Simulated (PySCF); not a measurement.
**N2H3 (hydrazinyl radical): U-revPBE/def2-TZVP**

Aim: the energy change on altering one bond length of N2H3 (hydrazinyl radical) at U-revPBE/def2-TZVP, from 2 runs. The job is set up through a Python script.

The results are computed with PySCF 2.14.0.

2 further runs of the same task are left out: 2 set aside as unsound or not needed. Runs told in other sessions of the task aren't counted.

## Step 1: The molecule

The species is N2H3 (5 atoms), meant as a doublet with charge 0. As SMILES, `[NH]N`. The coordinates come from a GFN2-xTB relaxation. This is one conformer, not always the lowest.

Bond lengths: N1–N2 1.335 Å, N1–H3 1.020 Å, N2–H4 1.011 Å, N2–H5 1.017 Å. Angles: N1–N2–H4 112.8°, N1–N2–H5 121.7°, N2–N1–H3 109.8°, H4–N2–H5 116.1°.

## Step 2: The energy at U-revPBE/def2-TZVP

File input.py:

```python
# hydrazinyl radical
from pyscf import gto, dft

mol = gto.M(
    atom='''
N   -0.174970  -0.805480   0.447260
N   -0.126270   0.251970  -0.365880
H    0.751750  -0.989150   0.831090
H   -1.043070   0.577800  -0.638700
H    0.592550   0.964850  -0.273770
''',
    verbose=3,
    max_memory=1860,
    basis='def2-tzvp',
    spin=1,
)

ks = dft.UKS(mol)
ks.xc = 'revpbe'
ks.grids.level = 5
ks.conv_tol = 1e-10
ks.kernel()
if not ks.converged:
    ks = ks.newton().run(ks.mo_coeff, ks.mo_occ)

e_tot = ks.e_tot
print('E = %.10f Eh' % e_tot)
```

Started as:

```bash
OMP_NUM_THREADS=1 python input.py
```

Output:

```text
WARN: HOMO -0.163614847051413 >= LUMO -0.163614847051409

converged SCF energy = -111.248622975101  <S^2> = 0.75266642  2S+1 = 2.0026646
E = -111.2486229751 Eh
```

Run time: 14 s. Hardware: 1 thread of Arm Neoverse V1, shared host; peak memory 0.39 GiB.

## Step 3: The distorted shape at the same level

File geometry.xyz:

```xyz
5
H3N2
N     -0.189581    -1.122733     0.691215
N     -0.126270     0.251970    -0.365880
H      0.737139    -1.306403     1.075045
H     -1.043070     0.577800    -0.638700
H      0.592550     0.964850    -0.273770
```

File calc.py:

```python
from pyscf import gto, dft

mol = gto.M(
    atom='geometry.xyz',
    basis='def2-tzvp',
    spin=1,
    verbose=4,
    charge=0,
    max_memory=1860,
)

calc0 = dft.UKS(mol, xc='revpbe')
calc0.conv_tol = 1e-10
calc0.grids.level = 5
calc0.kernel()
if not calc0.converged:
    calc0 = calc0.newton().run(calc0.mo_coeff, calc0.mo_occ)

e_final = calc0.e_tot
print(f'total energy: {e_final:.8f} hartree')
```

Started as:

```bash
OMP_NUM_THREADS=1 python calc.py
```

Output:

```text
PySCF version 2.14.0

[INPUT] num. atoms = 5
[INPUT] num. electrons = 17
[INPUT] charge = 0
[INPUT] spin (= nelec alpha-beta = 2S) = 1
[INPUT] symmetry False subgroup None
[INPUT] Mole.unit = angstrom
[INPUT] Symbol           X                Y                Z      unit          X                Y                Z       unit  Magmom
[INPUT]  1 N     -0.189581000000  -1.122733000000   0.691215000000 AA   -0.358256168421  -2.121657881011   1.306207043191 Bohr   0.0
[INPUT]  2 N     -0.126270000000   0.251970000000  -0.365880000000 AA   -0.238615717749   0.476154291607  -0.691412994456 Bohr   0.0
[INPUT]  3 H      0.737139000000  -1.306403000000   1.075045000000 AA    1.392990825736  -2.468743878310   2.031540621583 Bohr   0.0
[INPUT]  4 H     -1.043070000000   0.577800000000  -0.638700000000 AA   -1.971116628750   1.091883754774  -1.206968075760 Bohr   0.0
[INPUT]  5 H      0.592550000000   0.964850000000  -0.273770000000 AA    1.119757215111   1.823302251287  -0.517350321122 Bohr   0.0

nuclear repulsion = 31.2998535966641
number of shells = 34
number of NR pGTOs = 116
number of NR cGTOs = 80
basis = def2-tzvp
ecp = {}

[... 36 lines left out ...]
WARN: HOMO -0.204632597826116 >= LUMO -0.204632597826112
[... 50 lines left out ...]
converged SCF energy = -111.192402221567  <S^2> = 0.75352097  2S+1 = 2.0035179
total energy: -111.19240222 hartree
```

Run time: 15 s. Hardware: 1 thread of Arm Neoverse V1, shared host; peak memory 0.39 GiB.

## Step 4: Outcome

Level: U-revPBE/def2-TZVP.

| quantity | value |
| --- | --- |
| first shape: total energy | -111.24862 Eh |
| first shape: dipole moment | 2.59 D |
| first shape: HOMO energy (highest over α and β) | -3.66 eV |
| first shape: LUMO energy (lowest over α and β) | -1.86 eV |
| first shape: ⟨S²⟩ | 0.753 |
| distorted shape: total energy | -111.19240 Eh |
| distorted shape: dipole moment | 2.10 D |
| distorted shape: HOMO energy (highest over α and β) | -5.30 eV |
| distorted shape: LUMO energy (lowest over α and β) | -3.40 eV |
| distorted shape: ⟨S²⟩ | 0.754 |
| energy change with the N1–N2 bond stretched from 1.335 to 1.735 Å | 1.530 eV |

With the N1–N2 bond stretched from 1.335 to 1.735 Å the energy rises by 1.53 eV (35 kcal/mol). The first shape isn't relaxed at this level, so the change isn't measured from a minimum.
